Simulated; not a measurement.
The gradient vanishes at this geometry of CH2.

```xyz
3

C     -0.0170     0.2796     0.0572
H     -0.9705    -0.2182     0.0631
H      0.9876    -0.0614    -0.1202
```
Charge 0, spin multiplicity 3.

Task: A frequency calculation with frozen-core MP2/def2-TZVP, unrestricted as run follows. What does it show?

Result: Minimum. Vibrational wavenumbers (cm⁻¹): 1135, 3201, 3435. At this point <S²> of the reference = 2.02. The multiplicity was held at 3; other spin states were not compared, but the triplet is the known ground state of CH2.
